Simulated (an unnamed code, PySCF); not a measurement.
Species: C4H10O2, net charge 0, singlet state. 
Geometry from a B3LYP-D3(BJ)/def2-TZVP (unnamed code) optimisation:
```
C
O 1 1.3907
H 1 1.1054 2 109.84
C 2 1.4187 1 114.21 3 52.26
H 4 1.0882 2 106.73 1 -175.56
H 4 1.0916 5 109.64 2 120.73
H 4 1.0972 5 109.14 6 119.44
O 1 1.4213 3 107.79 2 117.95
C 8 1.4111 1 114.54 3 36.90
H 9 1.0887 8 107.04 1 -174.55
H 9 1.0963 10 108.59 8 121.38
H 9 1.0975 10 108.98 11 118.00
C 1 1.5138 3 111.08 2 -119.26
H 13 1.0899 1 109.13 3 178.84
H 13 1.0900 14 109.16 1 120.59
H 13 1.0903 14 109.02 15 118.52
```
Charge 0, spin multiplicity 1.

PBE beside other levels, property by property. Correlated levels leave the core frozen unless marked. UHF or UKS for open shells. Spin-orbit coupling is left out. Non-relativistic. Basis-set limits of correlation are two-point, X^-3; Hartree-Fock from the larger set. The bracket is a focal-point correction in the basis named. Rows marked 298 K are enthalpies with B3LYP-D3(BJ) harmonic zero-point and thermal terms. Enthalpies of formation rest on the atoms' values in the G2/97 table (older ones for B and Si), with no core term in the frozen-core levels. Vertical energies are electronic, to the SCF solution reached for that spin. Frequencies are from the unnamed code or PySCF. The coupled-cluster column (unnamed code) is a level with limits of its own: (a) RI-MP2/CBS(cc-pVTZ,cc-pVQZ)+[CCSD(T)-MP2]/cc-pVDZ; (b) RI-MP2/CBS(aug-cc-pVTZ,aug-cc-pVQZ)+[CCSD(T)-MP2]/aug-cc-pVTZ; (c) RI-MP2/CBS(cc-pVTZ,cc-pVQZ)+[CCSD(T)-MP2]/cc-pVTZ; (d) CCSD(T)/CBS(cc-pVTZ,cc-pVQZ).

```tsv
property	B3LYP-D3(BJ)/def2-TZVPD (unnamed code + dftd3)	PBE0/def2-TZVPD (unnamed code)	wB97X-V/def2-TZVPD (unnamed code)	coupled cluster	measured
vertical ionisation energy to the doublet (eV)	9.55	9.55	9.82	10.10 (b)	-
enthalpy of formation at 298 K by atomisation (kcal/mol)	-90.5	-89.2	-92.3	-90.2 (d)	-93.1
C-H bond dissociation enthalpy, 298 K, to [CH2]C(OC)OC + H atom (kcal/mol)	101.6	99.8	103.4	104.6 (c)	-
C-H bond dissociation enthalpy, 298 K, to [CH2]OC(C)OC + H atom (kcal/mol)	92.9	91.1	94.1	96.5 (c)	-
C-H bond dissociation enthalpy, 298 K, to CO[C](C)OC + H atom (kcal/mol)	91.3	89.2	92.9	96.1 (c)	-
vertical triplet-singlet gap (eV)	6.68	6.74	7.29	7.08 (b)	-
C-O bond dissociation enthalpy, 298 K, to C[CH]OC + C[O] (kcal/mol)	78.0	78.5	84.0	90.2 (a)	-
```

Measured values: CRC Handbook, as tabulated in the package chemicals; they hold spin-orbit effects, and any other conformers, which all levels lack, and core correlation, which the frozen-core levels lack. This is an older compilation, not checked against later work.

What does PBE/def2-TZVPD (unnamed code) give for each property, and on which side of the measured value, or else of coupled cluster, does it fall?


- vertical ionisation energy to the doublet: PBE lies 1.01 eV below coupled cluster; PBE gives 9.09 eV.
- enthalpy of formation at 298 K by atomisation: PBE lies 22.8 kcal/mol below the measured value; PBE gives -115.9 kcal/mol.
- C-H bond dissociation enthalpy, 298 K, to [CH2]C(OC)OC + H atom: PBE lies 5.3 kcal/mol below coupled cluster; PBE gives 99.3 kcal/mol.
- C-H bond dissociation enthalpy, 298 K, to [CH2]OC(C)OC + H atom: PBE lies 6.3 kcal/mol below coupled cluster; PBE gives 90.2 kcal/mol.
- C-H bond dissociation enthalpy, 298 K, to CO[C](C)OC + H atom: PBE lies 8.3 kcal/mol below coupled cluster; PBE gives 87.8 kcal/mol.
- vertical triplet-singlet gap: PBE lies 0.94 eV below coupled cluster; PBE gives 6.14 eV.
- C-O bond dissociation enthalpy, 298 K, to C[CH]OC + C[O]: PBE lies 12.0 kcal/mol below coupled cluster; PBE gives 78.2 kcal/mol.
